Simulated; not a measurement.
Start from `CN=C(O)C=N` and change one atom or group to get `C/N=C(/O)Cl`.

PBE0-D4/def2-TZVP geometries, multiplicity 1. Each molecule was computed in one conformer, which needn't be the lowest.

```tsv
property	`CN=C(O)C=N`
HOMO energy (PBE/def2-TZVPP) / eV	-5.87
HOMO energy (ωB97M-V/def2-TZVPP) / eV	-9.76
LUMO energy (ωB97M-V/def2-TZVPP) / eV	0.42
LUMO energy (PBE/def2-TZVPP) / eV	-2.76
size of the dipole moment (PBE/def2-TZVPP) / D	1.69
HOMO–LUMO gap (PBE/def2-TZVPP) / eV	3.11
```

Give the same properties after the change, and the shifts. (Estimate.)

The program gave:
```json
{"property": "HOMO energy (PBE/def2-TZVPP) / eV", "`C/N=C(/O)Cl`": "-6.57", "shift": "-0.70"}
{"property": "HOMO energy (ωB97M-V/def2-TZVPP) / eV", "`C/N=C(/O)Cl`": "-10.14", "shift": "-0.38"}
{"property": "LUMO energy (ωB97M-V/def2-TZVPP) / eV", "`C/N=C(/O)Cl`": "2.36", "shift": "1.94"}
{"property": "LUMO energy (PBE/def2-TZVPP) / eV", "`C/N=C(/O)Cl`": "-0.71", "shift": "2.05"}
{"property": "size of the dipole moment (PBE/def2-TZVPP) / D", "`C/N=C(/O)Cl`": "1.16", "shift": "-0.53"}
{"property": "HOMO–LUMO gap (PBE/def2-TZVPP) / eV", "`C/N=C(/O)Cl`": "5.85", "shift": "2.74"}
```

With PBE0 the HOMO falls by 0.51 eV and the LUMO rises by 2.14 eV, so the gap widens by about 2.65 eV. PBE moves the HOMO by -0.70 eV and ωB97M-V by -0.38 eV. Dipoles are sizes alone; their direction can turn.

Positive LUMOs are unbound, so they and the gaps depend on the basis.

Wall times of runs on species here (9 to 12 atoms): PBE0-D4/def2-TZVPP single point (2 runs), 3 to 4.3 s each on 2 to 4 threads; B97M-V/def2-TZVPP single point, 13 s on 2 threads; PBE0-D4/def2-TZVP relaxation (2 runs), 24 to 40 s each on 2 to 4 threads; PBE0-D4/def2-TZVP vibrational analysis, 3.1 min on 2 threads. They ran on Arm Neoverse V1 or Arm Neoverse V2. The hosts were shared with other jobs. The program was a development build.
